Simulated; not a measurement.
NO, quartet: the ladder up to full CI

Geometry: that of the NO, doublet, kept fixed. The doublet lies 6.1 eV lower here.

```xyz
2

N     0.0000    0.0000    0.0000
O     0.0000    0.0000    1.1398
```

Basis 6-31G. Only valence electrons are correlated (noble-gas cores frozen), which leaves 11 electrons in 16 orbitals. Prefix R: restricted or restricted open-shell reference; prefix U: unrestricted. Active spaces: valence = (11e, 8o) chosen from the atoms' valence shells.

Full CI is exact within this basis and frozen core; it isn't the basis-set limit. The frozen core follows each run's orbitals, which can shift R against U totals by a few meV.

HF rows: RHF is the lowest solution found, UHF is the lowest solution found. Coupled cluster chose its determinant by a search with trial CCSD, here up to 0.47 eV above the lowest Hartree–Fock solution of its kind, and MP2 stands on that determinant too.

The UHF ⟨S²⟩ is 3.769. The ⟨S²⟩ of the determinant under UCCSD is 3.775. The T1 diagnostic (RCCSD) is 0.0287, the largest doubles amplitude (RCCSD) is 0.079 and the T1 diagnostic (UCCSD) is 0.0226.

```csv
level,E − E(determinant under the R cluster runs) (eV)
RMP2,-5.1218
UMP2,-4.9859
RCCSD,-5.2102
UCCSD,-5.2279
RCCSD(T),-5.3312
UCCSD(T),-5.3344
```

**Question.** Estimate how far full CI in 6-31G lies from RCCSD(T). The table doesn't fix it; the size of (T) and the diagnostics are the guide.

**Answer.** Full CI in 6-31G lies 3.5 kJ/mol below RCCSD(T), which is 30 % of the (T) step (-11.7 kJ/mol). The diagnostics give no warning, yet the rest is a sizeable part of (T).

The other levels:

```tsv
level	E − E(full CI) (kJ/mol)	share of correlation (%)	wall time
RHF†	472.3	–	–
UHF†	448.9	–	0.19 s
BCCD(T)	3.5	99.33	0.69 s
RCCSDT	2.2	99.58	–
UCCSDT	1.9	99.63	–
RCCSDT(Q)	0.1	99.99	4 s
UCCSDT(Q)	-0.1	100.03	3.5 s
RCCSDTQ	0.2	99.97	41 s
UCCSDTQ	0.0	99.99	40 s
CASSCF (valence space)	322.9	37.64	–
NEVPT2 (valence space)	68.6	86.75	0.39 s
MRCISD (valence space)	17.9	96.54	–
MRCISD+Q (valence space)	5.5	98.93	1.3 s
```

A dagger marks rows that describe another state than the reference (another or a broken symmetry, a higher spin or other natural occupations), so the difference holds a gap between states beside the method's error.

The correlation energy at full CI, counted from the determinant under the R cluster runs, is -5.367 eV. That run took 4.5 min on 1 thread of Arm Neoverse V1, shared host over 5,206,784 determinants.

Run but not shown, since their state, orbitals or frozen core can't be matched to the reference's or they repeat it: CISD, CISDTQ.

Times hold each run's SCF and search for its determinant on a shared host, so for small cases they say little of a method's own cost; they ran on 1 thread of Arm Neoverse V1.

The full-CI state has the irrep A2 of C2v, in the program's axes (one component, if the state is degenerate).

Natural occupations of full CI about the gap: 1.963 1.963 1.013 1.013 1.005 0.025 0.015 0.015 0.010 0.008; effectively unpaired electrons, Σ n²(2−n)², 3.02.
